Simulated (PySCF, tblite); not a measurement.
# C6H8: deprotonation

Wanted: deprotonation for C6H8 (`C#CC1CCC1`).

Programs: tblite 0.8.0 and PySCF 2.14.0, with routines of our own; each step states its level. All values are computed. Atoms count from 0.

## 1. The starting structure

14 atoms, charge 0, multiplicity 1; geometry from: start built from the parent or by distance geometry.

## 2. Relaxing the molecule with GFN2-xTB

The job: settings as JSON, then the geometry in Å.

```
{"job": {"kind": "relax", "xc": "GFN2-xTB", "basis": "xTB"}, "charge": 0, "multiplicity": 1}
C      2.737900    -0.351600     0.299000
C      1.620300    -0.181700    -0.196600
C      0.331100    -0.010600    -0.751400
C     -0.789000    -0.955100    -0.266100
C     -1.203600     0.106200     0.784200
C     -0.539800     1.146400    -0.155400
H      3.689700    -0.477200     0.717700
H      0.375000     0.051100    -1.844500
H     -0.443600    -1.925000     0.184300
H     -1.567900    -1.184800    -0.989700
H     -2.282800     0.229900     0.915600
H     -0.723400    -0.001400     1.749800
H     -1.230300     1.609400    -0.848200
H      0.025000     1.943500     0.357000
```

Launch:

```
$ OMP_NUM_THREADS=1 python redox_run.py task.json out
```

This one command runs all jobs of the session in turn.

The log of the run:

```text
step      E/eV     max force
  0    -457.89547    4.287
  1    -457.59102   12.757
  2    -458.07294    1.473
  3    -458.09494    0.471
  4    -458.10700    0.346
  5    -458.11985    0.479
  6    -458.12271    0.210
  7    -458.12467    0.129
  8    -458.12599    0.185
  9    -458.12743    0.140
 10    -458.12855    0.094
 11    -458.12957    0.093
 12    -458.13062    0.134
 13    -458.13209    0.128
 14    -458.13410    0.158
 15    -458.13619    0.135
 16    -458.13757    0.122
 17    -458.13839    0.102
 18    -458.13915    0.104
 19    -458.13999    0.103
 20    -458.14079    0.069
 21    -458.14138    0.064
 22    -458.14184    0.061
 23    -458.14230    0.056
 24    -458.14270    0.053
 25    -458.14296    0.033
 26    -458.14312    0.030
 27    -458.14328    0.032
 28    -458.14346    0.031
 29    -458.14366    0.033
 30    -458.14390    0.039
 31    -458.14418    0.039
 32    -458.14452    0.047
 33    -458.14493    0.064
 34    -458.14538    0.081
 35    -458.14600    0.092
 36    -458.14699    0.094
 37    -458.14840    0.108
 38    -458.14977    0.111
 39    -458.15071    0.084
 40    -458.15146    0.068
 41    -458.15229    0.068
 42    -458.15337    0.065
 43    -458.15472    0.078
 44    -458.14797    0.390
 45    -458.15538    0.054
 46    -458.15572    0.041
 47    -458.15212    0.297
 48    -458.15617    0.031
 49    -458.15644    0.028
 50    -458.15444    0.245
 51    -458.15679    0.026
 52    -458.15699    0.032
 53    -458.15654    0.171
 54    -458.15734    0.045
 55    -458.15751    0.053
 56    -458.15731    0.174
 57    -458.15804    0.058
 58    -458.15830    0.061
 59    -458.15681    0.238
 60    -458.15927    0.063
 61    -458.15972    0.037
 62    -458.15334    0.364
 63    -458.16025    0.037
 64    -458.16066    0.041
 65    -458.15623    0.359
 66    -458.16139    0.042
 67    -458.16194    0.043
 68    -458.15611    0.412
 69    -458.16269    0.040
 70    -458.16320    0.038
 71    -458.15904    0.352
 72    -458.16398    0.033
 73    -458.16441    0.039
 74    -458.16464    0.148
 75    -458.16521    0.048
 76    -458.16541    0.046
 77    -458.16583    0.035
 78    -458.16593    0.030
 79    -458.16599    0.016
 80    -458.16604    0.018
 81    -458.16608    0.023
 82    -458.16609    0.014
 83    -458.16610    0.008
```

The steps of the relaxation: (not every step is listed) (the energy doesn't fall at every step)

```
step  energy from step 0 (eV)  largest force (eV/Å)
   0                   0.0000                4.2870
   1                   0.3044               12.7574
   2                  -0.1775                1.4734
   3                  -0.1995                0.4713
   4                  -0.2115                0.3460
   5                  -0.2244                0.4792
   6                  -0.2272                0.2103
   7                  -0.2292                0.1286
   8                  -0.2305                0.1854
  15                  -0.2407                0.1345
  22                  -0.2464                0.0612
  29                  -0.2482                0.0330
  36                  -0.2515                0.0937
  43                  -0.2593                0.0785
  50                  -0.2590                0.2451
  57                  -0.2626                0.0577
  64                  -0.2652                0.0414
  71                  -0.2636                0.3522
  78                  -0.2705                0.0298
  79                  -0.2705                0.0159
  80                  -0.2706                0.0182
  81                  -0.2706                0.0226
  82                  -0.2706                0.0139
  83                  -0.2706                0.0083
```

Distances of close pairs at the start and the end, largest changes first:

| bond | before (Å) | after (Å) | change (Å) |
| --- | --- | --- | --- |
| C0–C1 | 1.234 | 1.198 | -0.037 |
| C3–H8 | 1.124 | 1.088 | -0.035 |
| C1–C2 | 1.414 | 1.441 | +0.027 |
| C2–C5 | 1.566 | 1.546 | -0.020 |
| C4–C5 | 1.551 | 1.535 | -0.016 |
| C5–H13 | 1.103 | 1.088 | -0.015 |
| C3–C4 | 1.550 | 1.535 | -0.014 |
| C5–H12 | 1.082 | 1.088 | +0.006 |

The next job starts from the end point, and lists it.

## 3. Vibrational analysis with GFN2-xTB

The job: settings as JSON, then the geometry in Å.

```
{"job": {"kind": "ir", "xc": "GFN2-xTB", "basis": "xTB"}, "charge": 0, "multiplicity": 1}
C      2.840285    -0.336207    -0.127593
C      1.683315    -0.183507    -0.396142
C      0.279015    -0.001475    -0.662817
C     -0.680445    -1.011557     0.006997
C     -1.528449     0.158201     0.526417
C     -0.421655     1.138116     0.111705
H      3.858455    -0.469371     0.086612
H      0.117810     0.070345    -1.741147
H     -0.195943    -1.574105     0.802725
H     -1.178069    -1.705839    -0.666934
H     -2.449476     0.296475    -0.037075
H     -1.766050     0.135223     1.587925
H     -0.733005     1.991494    -0.487131
H      0.172857     1.491259     0.952126
```

The log of the run:

```text
mode    cm-1     km/mol
  1      76.5      0.02
  2     159.5      0.03
  3     206.3      0.11
  4     447.2      0.36
  5     454.1      1.15
  6     629.7     14.46
  7     661.9     19.46
  8     671.1      8.68
  9     800.0      2.92
 10     819.9      0.18
 11     891.8      1.50
 12     985.2      0.39
 13    1035.3      0.27
 14    1039.2      0.00
 15    1064.2      0.20
 16    1101.2      0.32
 17    1122.7      0.95
 18    1185.9      0.00
 19    1191.6      0.13
 20    1208.7      0.00
 21    1244.7      0.05
 22    1247.2      0.47
 23    1261.0      0.06
 24    1307.9      0.31
 25    1472.1      0.02
 26    1472.3      0.04
 27    1493.6      0.01
 28    2286.6     16.35
 29    2945.4     27.20
 30    2995.8      0.62
 31    3006.9     24.15
 32    3013.6     28.76
 33    3018.6     62.25
 34    3019.3     64.88
 35    3023.4     88.33
 36    3396.0      2.06
ZPE 310.769  H(298)-E 329.582  G(298)-E 233.163 kJ/mol  S 323.39 J/(mol K)
```

The strongest bands and the atoms that carry them (share of the mass-weighted mode):

```
cm⁻¹  km/mol                                  atoms
 662    19.5                       H6 81 %, C0 11 %
2287    16.4                       C1 59 %, C0 31 %
2945    27.2                                H7 91 %
3007    24.1   H9 35 %, H12 33 %, H13 12 %, H8 11 %
3014    28.8            H11 39 %, H12 20 %, H9 19 %
3019    62.2  H10 46 %, H9 17 %, H12 16 %, H11 15 %
3019    64.9   H13 37 %, H8 34 %, H12 13 %, H9 12 %
3023    88.3            H8 35 %, H13 31 %, H11 19 %
```

## 4. Single point (C₆H₈): M06-2X/ma-def2-TZVP

Geometry: GFN2-xTB.

Settings changed since step 3:

```diff
@@ -1,2 +1,2 @@
-{"job": {"kind": "ir", "xc": "GFN2-xTB", "basis": "xTB"}, "charge": 0, "multiplicity": 1}
+{"job": {"kind": "sp", "xc": "M06-2X", "basis": "ma-def2-TZVP", "grid": 3}, "charge": 0, "multiplicity": 1}
 C      2.840285    -0.336207    -0.127593
```

The log of the run:

```text
coarse grid: 50856 points
cycle   1  E = -233.2956527495  dE =  1.106e+00  |g| = 3.513e-01  |ddm| = 3.876e+00
cycle   2  E = -233.3155089187  dE = -1.986e-02  |g| = 2.237e-01  |ddm| = 1.631e+00
cycle   3  E = -233.3274060399  dE = -1.190e-02  |g| = 5.102e-02  |ddm| = 6.788e-01
cycle   4  E = -233.3277809428  dE = -3.749e-04  |g| = 3.326e-02  |ddm| = 1.358e-01
cycle   5  E = -233.3280395196  dE = -2.586e-04  |g| = 6.564e-03  |ddm| = 4.677e-02
cycle   6  E = -233.3280488306  dE = -9.311e-06  |g| = 1.927e-03  |ddm| = 1.438e-02
final grid: 163176 points
cycle   7  E = -233.3291401430  dE = -9.546e-06  |g| = 1.838e-03  |ddm| = 8.341e-02
cycle   8  E = -233.3291396573  dE =  4.857e-07  |g| = 2.413e-03  |ddm| = 7.484e-03
cycle   9  E = -233.3291410096  dE = -1.352e-06  |g| = 3.992e-04  |ddm| = 2.394e-03
cycle  10  E = -233.3291410452  dE = -3.566e-08  |g| = 1.495e-04  |ddm| = 1.087e-03
cycle  11  E = -233.3291410510  dE = -5.735e-09  |g| = 2.112e-05  |ddm| = 4.135e-04
converged SCF energy = -233.3291410510
```

Run time: 67 s. Hardware: 1 thread of Arm Neoverse N1, shared host; peak memory 0.74 GiB.

## 5. Optimising the geometry with GFN2-xTB

This step treats C₆H₇−, `[CH-]=C=C1CCC1`.

The job: settings as JSON, then the geometry in Å.

```
{"job": {"kind": "relax", "xc": "GFN2-xTB", "basis": "xTB"}, "charge": -1, "multiplicity": 1}
C      2.856500    -0.342300    -0.132900
C      1.672600    -0.174900    -0.419200
C      0.296500    -0.009100    -0.659600
C     -0.682900    -0.996900    -0.013600
C     -1.531700     0.154400     0.537800
C     -0.432700     1.136400     0.102900
H      3.858900    -0.463500     0.075600
H     -0.184500    -1.565100     0.807700
H     -1.169100    -1.712700    -0.668200
H     -2.458800     0.293800    -0.031800
H     -1.773000     0.131300     1.581100
H     -0.741500     1.984800    -0.487300
H      0.161700     1.493600     0.968700
```

The log of the run:

```text
step      E/eV     max force
  0    -447.28845    2.259
  1    -447.31127    3.660
  2    -447.36328    1.289
  3    -447.38505    0.433
  4    -447.39552    0.306
  5    -447.41215    0.415
  6    -447.41768    0.234
  7    -447.42301    0.246
  8    -447.42749    0.301
  9    -447.43240    0.318
 10    -447.43729    0.198
 11    -447.44317    0.196
 12    -447.45072    0.264
 13    -447.46068    0.365
 14    -447.47242    0.407
 15    -447.48540    0.324
 16    -447.49730    0.226
 17    -447.50554    0.266
 18    -447.51307    0.274
 19    -447.52203    0.580
 20    -447.53656    0.436
 21    -447.55159    0.687
 22    -447.57201    0.301
 23    -447.57893    0.216
 24    -447.58240    0.114
 25    -447.58470    0.100
 26    -447.58621    0.124
 27    -447.58729    0.115
 28    -447.58826    0.084
 29    -447.58878    0.072
 30    -447.58926    0.089
 31    -447.58982    0.103
 32    -447.59039    0.081
 33    -447.59081    0.069
 34    -447.59107    0.055
 35    -447.59132    0.071
 36    -447.59175    0.117
 37    -447.59240    0.147
 38    -447.59310    0.133
 39    -447.59352    0.063
 40    -447.59369    0.035
 41    -447.59379    0.040
 42    -447.59390    0.061
 43    -447.59399    0.048
 44    -447.59410    0.028
 45    -447.59419    0.034
 46    -447.59446    0.067
 47    -447.59483    0.104
 48    -447.59531    0.104
 49    -447.59575    0.066
 50    -447.59620    0.069
 51    -447.59675    0.098
 52    -447.59756    0.152
 53    -447.59853    0.154
 54    -447.59942    0.113
 55    -447.60005    0.062
 56    -447.60052    0.083
 57    -447.60101    0.100
 58    -447.60157    0.066
 59    -447.60184    0.041
 60    -447.60191    0.017
 61    -447.60194    0.014
 62    -447.60196    0.010
```

Along the way: (not every step is listed)

```
step  energy from step 0 (eV)  largest force (eV/Å)
   0                   0.0000                2.2589
   1                  -0.0228                3.6598
   2                  -0.0748                1.2886
   3                  -0.0966                0.4327
   4                  -0.1071                0.3063
   5                  -0.1237                0.4150
   6                  -0.1292                0.2345
   7                  -0.1346                0.2460
   8                  -0.1390                0.3010
  12                  -0.1623                0.2641
  16                  -0.2088                0.2265
  20                  -0.2481                0.4363
  24                  -0.2939                0.1136
  28                  -0.2998                0.0839
  32                  -0.3019                0.0808
  36                  -0.3033                0.1171
  40                  -0.3052                0.0353
  44                  -0.3057                0.0279
  48                  -0.3069                0.1044
  52                  -0.3091                0.1517
  56                  -0.3121                0.0828
  57                  -0.3126                0.1004
  58                  -0.3131                0.0664
  59                  -0.3134                0.0408
  60                  -0.3135                0.0173
  61                  -0.3135                0.0143
  62                  -0.3135                0.0097
```

Close pairs (by a distance rule), those that changed most:

```
  bond  before (Å)  after (Å)  change (Å)
 C1–C2       1.407      1.338      -0.068
 C0–H6       1.031      1.085      +0.054
 C2–C5       1.557      1.514      -0.043
C5–H11       1.079      1.106      +0.027
 C0–C1       1.229      1.254      +0.024
C4–H10       1.071      1.095      +0.024
 C3–H8       1.085      1.106      +0.021
 C2–C3       1.534      1.514      -0.019
```

The next job starts from the end point, and lists it.

## 6. Infrared spectrum with GFN2-xTB

The job: settings as JSON, then the geometry in Å.

```
{"job": {"kind": "ir", "xc": "GFN2-xTB", "basis": "xTB"}, "charge": -1, "multiplicity": 1}
C      3.043671    -0.358437    -0.078719
C      1.805884    -0.200938    -0.201417
C      0.493269    -0.055122     0.015691
C     -0.653673    -1.033477     0.158620
C     -1.582223     0.165995     0.403935
C     -0.401920     1.140522     0.265600
H      3.823208    -0.421781    -0.830681
H     -0.604804    -1.740800     1.006588
H     -0.914138    -1.631498    -0.734343
H     -2.366557     0.294084    -0.350280
H     -2.057435     0.172168     1.390475
H     -0.511686     1.866328    -0.561580
H     -0.201537     1.732635     1.177471
```

The log of the run:

```text
mode    cm-1     km/mol
  1      67.9      4.84
  2     106.9      3.73
  3     166.4      0.64
  4     379.0     12.87
  5     498.8      0.01
  6     588.4      2.91
  7     703.5    345.33
  8     709.7      2.44
  9     775.8      0.01
 10     861.3      0.01
 11     871.2      0.39
 12    1010.6      0.59
 13    1019.5      0.00
 14    1035.3      5.30
 15    1036.8      3.32
 16    1079.7      0.01
 17    1168.7      2.55
 18    1189.2      0.08
 19    1220.5     14.98
 20    1233.5     51.14
 21    1264.6      2.81
 22    1414.0      0.11
 23    1490.2      1.56
 24    1504.2     67.42
 25    1519.5     37.64
 26    2021.6    622.55
 27    2695.1    373.18
 28    2702.7      7.60
 29    2776.3    511.04
 30    2785.6    132.79
 31    2897.2    202.03
 32    2918.7    682.16
 33    2926.1     61.18
ZPE 266.997  H(298)-E 286.226  G(298)-E 188.626 kJ/mol  S 327.35 J/(mol K)
```

Which atoms move in the most intense modes:

```
cm⁻¹  km/mol                                 atoms
 704   345.3                      H6 72 %, C0 19 %
1504    67.4  H8 23 %, H7 23 %, H11 23 %, H12 23 %
2022   622.5                      C1 64 %, C0 21 %
2695   373.2  H11 30 %, H12 27 %, H8 17 %, H7 16 %
2776   511.0  H12 30 %, H11 27 %, H7 21 %, H8 19 %
2786   132.8  H7 30 %, H8 27 %, H12 20 %, H11 19 %
2897   202.0                     H9 61 %, H10 29 %
2919   682.2            H6 40 %, H10 37 %, H9 16 %
```

## 7. Single point (C6H7−, [CH-]=C=C1CCC1, multiplicity 1): M06-2X/ma-def2-TZVP

Geometry: GFN2-xTB.

Settings changed since step 6:

```diff
@@ -1,2 +1,2 @@
-{"job": {"kind": "ir", "xc": "GFN2-xTB", "basis": "xTB"}, "charge": -1, "multiplicity": 1}
+{"job": {"kind": "sp", "xc": "M06-2X", "basis": "ma-def2-TZVP", "grid": 3}, "charge": -1, "multiplicity": 1}
 C      3.043671    -0.358437    -0.078719
```

The log of the run:

```text
coarse grid: 48384 points
cycle   1  E = -232.6174119997  dE =  1.105e+00  |g| = 4.996e-01  |ddm| = 3.646e+00
cycle   2  E = -232.6125174408  dE =  4.895e-03  |g| = 5.324e-01  |ddm| = 8.324e+01
cycle   3  E = -232.7037414258  dE = -9.122e-02  |g| = 4.619e-02  |ddm| = 7.133e+01
cycle   4  E = -232.7042823875  dE = -5.410e-04  |g| = 2.799e-02  |ddm| = 4.288e+00
cycle   5  E = -232.7044781232  dE = -1.957e-04  |g| = 5.769e-03  |ddm| = 8.453e-01
cycle   6  E = -232.7044895611  dE = -1.144e-05  |g| = 2.420e-03  |ddm| = 3.961e-01
cycle   7  E = -232.7044917267  dE = -2.166e-06  |g| = 6.095e-04  |ddm| = 1.494e-01
final grid: 153368 points
cycle   8  E = -232.7057939672  dE = -1.086e-05  |g| = 1.857e-03  |ddm| = 1.748e-01
cycle   9  E = -232.7057935532  dE =  4.141e-07  |g| = 2.361e-03  |ddm| = 9.572e-02
cycle  10  E = -232.7057949203  dE = -1.367e-06  |g| = 3.791e-04  |ddm| = 1.859e-02
cycle  11  E = -232.7057949544  dE = -3.405e-08  |g| = 2.085e-04  |ddm| = 1.016e-02
cycle  12  E = -232.7057949682  dE = -1.384e-08  |g| = 5.076e-05  |ddm| = 1.268e-02
cycle  13  E = -232.7057949694  dE = -1.140e-09  |g| = 1.857e-05  |ddm| = 4.904e-03
converged SCF energy = -232.7057949694
```

Wall time 65 s (1 thread of Arm Neoverse N1, shared host); peak memory 0.7 GiB.

## 8. Single point (C6H7 radical): M06-2X/ma-def2-TZVP

Geometry: GFN2-xTB, that of another charge or spin state.

Settings changed since step 7:

```diff
@@ -1,2 +1,2 @@
-{"job": {"kind": "sp", "xc": "M06-2X", "basis": "ma-def2-TZVP", "grid": 3}, "charge": -1, "multiplicity": 1}
+{"job": {"kind": "sp", "xc": "M06-2X", "basis": "ma-def2-TZVP", "grid": 3}, "charge": 0, "multiplicity": 2}
 C      3.043671    -0.358437    -0.078719
```

The log of the run:

```text
final grid: 153368 points
cycle   1  E = -232.6413749985  dE = -2.043e-02  |g| = 2.076e-01  |ddm| = 4.136e+00
cycle   2  E = -232.6469440582  dE = -5.569e-03  |g| = 1.870e-01  |ddm| = 9.981e-01
cycle   3  E = -232.6644866115  dE = -1.754e-02  |g| = 3.539e-02  |ddm| = 5.573e-01
cycle   4  E = -232.6651879437  dE = -7.013e-04  |g| = 1.063e-02  |ddm| = 8.278e-02
cycle   5  E = -232.6653791205  dE = -1.912e-04  |g| = 6.770e-03  |ddm| = 1.251e-01
cycle   6  E = -232.6654489912  dE = -6.987e-05  |g| = 2.821e-03  |ddm| = 5.933e-02
cycle   7  E = -232.6654722169  dE = -2.323e-05  |g| = 1.399e-03  |ddm| = 3.299e-02
cycle   8  E = -232.6654774733  dE = -5.256e-06  |g| = 8.407e-04  |ddm| = 1.093e-02
cycle   9  E = -232.6654800492  dE = -2.576e-06  |g| = 4.478e-04  |ddm| = 7.690e-03
cycle  10  E = -232.6654810449  dE = -9.957e-07  |g| = 2.148e-04  |ddm| = 5.113e-03
cycle  11  E = -232.6654813455  dE = -3.006e-07  |g| = 1.174e-04  |ddm| = 3.384e-03
cycle  12  E = -232.6654814057  dE = -6.022e-08  |g| = 6.283e-05  |ddm| = 1.591e-03
cycle  13  E = -232.6654814172  dE = -1.156e-08  |g| = 2.663e-05  |ddm| = 8.878e-04
cycle  14  E = -232.6654814184  dE = -1.144e-09  |g| = 9.832e-06  |ddm| = 3.265e-04
converged SCF energy = -232.6654814184
```

Run time: 2.5 min. Hardware: 1 thread of Arm Neoverse N1, shared host; peak memory 0.78 GiB.

## 9. Single point (C₆H₈): M06-2X/ma-def2-TZVP in dichloromethane

Geometry: GFN2-xTB.

The job: settings as JSON, then the geometry in Å.

```
{"job": {"kind": "sp", "xc": "M06-2X", "basis": "ma-def2-TZVP", "grid": 3, "solvent": "dichloromethane"}, "charge": 0, "multiplicity": 1}
C      2.840285    -0.336207    -0.127593
C      1.683315    -0.183507    -0.396142
C      0.279015    -0.001475    -0.662817
C     -0.680445    -1.011557     0.006997
C     -1.528449     0.158201     0.526417
C     -0.421655     1.138116     0.111705
H      3.858455    -0.469371     0.086612
H      0.117810     0.070345    -1.741147
H     -0.195943    -1.574105     0.802725
H     -1.178069    -1.705839    -0.666934
H     -2.449476     0.296475    -0.037075
H     -1.766050     0.135223     1.587925
H     -0.733005     1.991494    -0.487131
H      0.172857     1.491259     0.952126
```

The log of the run:

```text
final grid: 163176 points
cycle   1  E = -233.3336135318  dE = -3.617e-04  |g| = 1.045e-02  |ddm| = 6.135e-01
cycle   2  E = -233.3336392447  dE = -2.571e-05  |g| = 7.778e-03  |ddm| = 9.139e-02
cycle   3  E = -233.3336544515  dE = -1.521e-05  |g| = 1.176e-03  |ddm| = 2.671e-02
cycle   4  E = -233.3336548297  dE = -3.782e-07  |g| = 9.506e-04  |ddm| = 1.413e-02
cycle   5  E = -233.3336550671  dE = -2.374e-07  |g| = 2.638e-04  |ddm| = 4.132e-03
cycle   6  E = -233.3336550827  dE = -1.558e-08  |g| = 6.595e-05  |ddm| = 1.050e-03
cycle   7  E = -233.3336550838  dE = -1.155e-09  |g| = 1.273e-05  |ddm| = 3.138e-04
converged SCF energy = -233.3336550838
```

Wall time 55 s (1 thread of Arm Neoverse N1, shared host); peak memory 0.8 GiB.

## 10. Single point (C6H7−, [CH-]=C=C1CCC1, multiplicity 1): M06-2X/ma-def2-TZVP in dichloromethane

Geometry: GFN2-xTB.

The job: settings as JSON, then the geometry in Å.

```
{"job": {"kind": "sp", "xc": "M06-2X", "basis": "ma-def2-TZVP", "grid": 3, "solvent": "dichloromethane"}, "charge": -1, "multiplicity": 1}
C      3.043671    -0.358437    -0.078719
C      1.805884    -0.200938    -0.201417
C      0.493269    -0.055122     0.015691
C     -0.653673    -1.033477     0.158620
C     -1.582223     0.165995     0.403935
C     -0.401920     1.140522     0.265600
H      3.823208    -0.421781    -0.830681
H     -0.604804    -1.740800     1.006588
H     -0.914138    -1.631498    -0.734343
H     -2.366557     0.294084    -0.350280
H     -2.057435     0.172168     1.390475
H     -0.511686     1.866328    -0.561580
H     -0.201537     1.732635     1.177471
```

The log of the run:

```text
final grid: 153368 points
cycle   1  E = -232.7873051412  dE = -3.783e-03  |g| = 4.364e-02  |ddm| = 7.178e+00
cycle   2  E = -232.7876053979  dE = -3.003e-04  |g| = 4.162e-02  |ddm| = 5.431e-01
cycle   3  E = -232.7880913599  dE = -4.860e-04  |g| = 8.580e-03  |ddm| = 1.649e-01
cycle   4  E = -232.7881184628  dE = -2.710e-05  |g| = 4.369e-03  |ddm| = 7.911e-02
cycle   5  E = -232.7881318790  dE = -1.342e-05  |g| = 1.331e-03  |ddm| = 6.201e-02
cycle   6  E = -232.7881329695  dE = -1.091e-06  |g| = 6.438e-04  |ddm| = 1.796e-02
cycle   7  E = -232.7881331606  dE = -1.911e-07  |g| = 1.465e-04  |ddm| = 9.549e-03
cycle   8  E = -232.7881331873  dE = -2.665e-08  |g| = 5.378e-05  |ddm| = 6.514e-03
cycle   9  E = -232.7881331888  dE = -1.539e-09  |g| = 1.608e-05  |ddm| = 1.232e-03
converged SCF energy = -232.7881331888
```

Wall time 58 s (1 thread of Arm Neoverse N1, shared host); peak memory 0.77 GiB.

[end of part 1 of 3]
